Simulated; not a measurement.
A nudged elastic band was laid between two geometries of CH5B + H2 (9 atoms, charge 0, multiplicity 1).

All numbers below come from RKS PBE-D4/def2-mTZVP.

```yaml
movable_images: 9
climbing_image: yes
spring: 5.0 eV/Å²
optimiser: quadratic models (default)
start_path: through a guess of the saddle point
force_threshold: 0.03 eV/Å
iteration_limit: 60
end_points: relaxed
```

Initial state:

```xyz
9
Properties=species:S:1:pos:R:3
B 0.021 0.144 0.402
C 0.045 0.353 1.945
H -0.895 0.124 2.467
H 0.889 -0.115 2.471
H 0.191 1.449 2.072
H 1.041 -0.022 -0.216
H -1.004 0.252 -0.220
H -0.326 -2.326 -0.057
H -0.313 -2.430 0.689
```

Final state:

```xyz
9
Properties=species:S:1:pos:R:3
B -0.094 -0.572 -0.372
C 0.008 -0.035 2.244
H -0.953 0.009 2.770
H 0.816 -0.320 2.928
H 0.230 0.933 1.785
H 0.996 -0.097 -0.518
H -1.069 0.122 -0.444
H -0.219 -1.767 -0.326
H -0.066 -0.847 1.486
```

Which bonds break or form, and what moves?

Bonds broken: B1–C2, H8–H9. Bonds formed: B1–H8, C2–H9. CH5B + H2 becomes BH3 + CH4.

What energy profile does the band end with?

The run converged. The highest image is number 6 of 0 to 10, 39.9 kJ/mol above the first end and 55.7 kJ/mol above the last; the last end lies 15.8 kJ/mol below the first. A vibrational analysis at the climbing image gives one clearly imaginary mode, 965i cm⁻¹: a first-order saddle point. The orbitals stay closed-shell, which can raise the energy where a bond breaks towards radicals; this wasn't checked here.

```tsv
image	path coordinate (Å)	energy (kJ/mol)	B1–C2 (Å)	H8–H9 (Å)	B1–H8 (Å)
0	0.00	0.0	1.56	0.75	2.54
1	0.31	0.4	1.56	0.75	2.30
2	0.62	1.7	1.57	0.76	2.04
3	0.93	3.3	1.58	0.77	1.76
4	1.24	4.5	1.61	0.80	1.50
5	1.56	19.7	1.66	0.89	1.37
6	1.87	39.9	1.76	1.13	1.28
7	2.19	17.4	1.94	1.42	1.22
8	2.51	-6.5	2.20	1.66	1.21
9	2.84	-14.6	2.45	1.87	1.20
10	3.16	-15.8	2.67	2.04	1.20
```

What is the geometry of the highest image?


```xyz
9
Properties=species:S:1:pos:R:3
B -0.043 -0.328 0.187
C -0.008 -0.005 1.922
H -0.947 -0.161 2.466
H 0.827 -0.426 2.498
H 0.160 1.077 1.853
H 1.052 -0.102 -0.244
H -1.052 0.155 -0.242
H -0.196 -1.585 0.024
H -0.144 -1.198 1.088
```

What are the harmonic wavenumbers there?

965i, 222, 594, 684, 860, 970, 983, 1038, 1124, 1127, 1204, 1304, 1457, 1479, 2168, 2389, 2549, 2624, 2994, 3070, 3076 cm⁻¹.

The run took 120 s on 1 thread of Arm Neoverse V1, on a shared host, peak memory 0.11 GiB.
